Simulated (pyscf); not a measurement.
Four-centre exchange: H₂N–SiH(NH₂)–Cl + BH₃ → H₂N–SiH₂–NH₂ + H₂B–Cl

Gas phase, singlet surface, charge 0. Bonds broken: Si1–Cl2, B10–H11. Bonds formed: Si1–H11, Cl2–B10. PySCF, gas phase, ωB97X-D3(BJ)/def2-SVP geometries.

Transition state (Å):

```xyz
13

Si    -0.8073    -0.2508     0.1858
Cl    -0.8685     0.1961     2.4891
N      0.1605    -0.4030    -1.2236
N     -2.1555     0.7317    -0.1455
H     -0.9713    -1.6773     0.5472
H      0.6273     0.3731    -1.6807
H      0.6053    -1.2915    -1.4269
H     -2.3015     1.0987    -1.0785
H     -2.6587     1.2302     0.5778
B      0.4153     1.5028     1.7251
H      0.5080     1.0761     0.5605
H     -0.1178     2.5878     1.7394
H      1.4714     1.3414     2.2910
```

One imaginary mode, 256i cm⁻¹; descent along it reached the two sides named, in the forms told below.

```
bond     change  reactant side (Å)  saddle  product side
-------  ------  -----------------  ------  ------------
Si1–Cl2  breaks              2.142   2.347           3.0
B10–H11  breaks              1.215   1.244         1.400
Si1–H11   forms                3.0   1.905         1.573
Cl2–B10   forms              2.250   1.985         1.843
```

Electronic energies relative to the separated reactants (kcal/mol):

| level | barrier | reaction energy | reverse barrier |
|---|---|---|---|
| ωB97X-D3(BJ)/def2-TZVP | 6.4 | +5.9 | 0.5 |
| PBE/def2-TZVP | 1.0 | +1.4 | -0.4 |
| r²SCAN/def2-TZVP | 3.6 | +3.6 | 0.0 |
| B3LYP-D3(BJ)/def2-TZVP | 7.8 | +4.0 | 3.8 |
| PBE0-D3(BJ)/def2-TZVP | 2.2 | +3.5 | -1.3 |
| M06-2X/def2-TZVP | 7.3 | +5.0 | 2.3 |
| ωB97M-D3(BJ)/def2-TZVP | 6.5 | +4.3 | 2.2 |
| HF/def2-TZVP | 29.5 | +5.9 | 23.5 |

With ωB97M-D3(BJ)/def2-TZVP energies and thermal terms (ideal gas, 1 atm, RRHO with modes under 100 cm⁻¹ raised to 100, one conformer, R ln 2 for chiral ones without a mode under 150 cm⁻¹), in kcal/mol:

```json
[
 {"T (K)": "298", "ΔH‡": "8.4", "ΔG‡": "19.8", "ΔH": "+4.5", "ΔG": "+3.8"},
 {"T (K)": "600", "ΔH‡": "8.3", "ΔG‡": "31.4", "ΔH": "+4.1", "ΔG": "+3.2"},
 {"T (K)": "900", "ΔH‡": "8.6", "ΔG‡": "42.8", "ΔH": "+4.0", "ΔG": "+2.8"},
 {"T (K)": "1200", "ΔH‡": "9.1", "ΔG‡": "54.2", "ΔH": "+4.0", "ΔG": "+2.3"}
]
```

On the reactant side the descent ends in an adduct with a B–Cl contact, 8.1 kcal/mol under the separated species and 14.5 kcal/mol under the saddle at ωB97X-D3(BJ)/def2-TZVP. On the product side the descent ends in an adduct with a B–H contact, 9.0 kcal/mol under the separated species and 9.5 kcal/mol under the saddle at ωB97X-D3(BJ)/def2-TZVP. At PBE, PBE0-D3(BJ) the saddle lies under the separated products, which points to a path from their complex (located at ωB97X-D3(BJ) alone), and parting the products costs more than the saddle. What is counted as formed (B–Cl) is already present as a longer contact in the reactant adduct; forming that adduct is a step of its own. What is counted as broken (B–H) persists as a longer contact in the product adduct; parting that adduct is a step of its own. One saddle was located; it need not be the lowest between these sides.
